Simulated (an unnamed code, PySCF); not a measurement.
System: C2H4N, charge 0, multiplicity 2. It need not be the lowest isomer of its formula. 
Geometry from a B3LYP-D3(BJ)/def2-TZVP (unnamed code) optimisation:
```xyz
7

C     -0.0055    -0.3400     0.7380
N      0.0239     0.9117    -0.0030
C     -0.0125    -0.3447    -0.7357
H     -0.9209    -0.5404     1.2869
H     -0.9331    -0.5486    -1.2745
H      0.9033    -0.5884     1.2783
H      0.8910    -0.5965    -1.2831
```
Charge 0, spin multiplicity 2.

Total electronic energies in hartree. Valence correlation only, unless marked. Open shells are spin-unrestricted. Spin-orbit coupling is left out. Non-relativistic unless marked X2C. Basis-set limits of correlation are two-point, X^-3; Hartree-Fock from the larger set. [CCSD(T)-MP2]/basis is that difference in the basis named.

| level | program | energy (Eh) |
|---|---|---|
| HF/6-31G* | unnamed code | -132.42947 |
| BLYP-D3(BJ)/def2-TZVPD | unnamed code + dftd3 | -133.27045 |
| BHLYP-D3(BJ)/def2-TZVPD | unnamed code + dftd3 | ___ |
| TPSSh-D3(BJ)/def2-TZVPD | PySCF + dftd3 | -133.33653 |
| SCS-MP2/aug-cc-pVDZ | unnamed code | -132.86537 |
| CCSD/6-31G | unnamed code | -132.64770 |
| CCSD/cc-pVDZ | unnamed code | -132.88297 |
| X2C-CCSD(T)/cc-pVTZ-DK | unnamed code | -133.08903 |
| RI-MP2/CBS(cc-pVTZ,cc-pVQZ)+[CCSD(T)-MP2]/cc-pVTZ | unnamed code | -133.0968 |

Complete the blanks.


- BHLYP-D3(BJ)/def2-TZVPD, energy (Eh): -133.24037
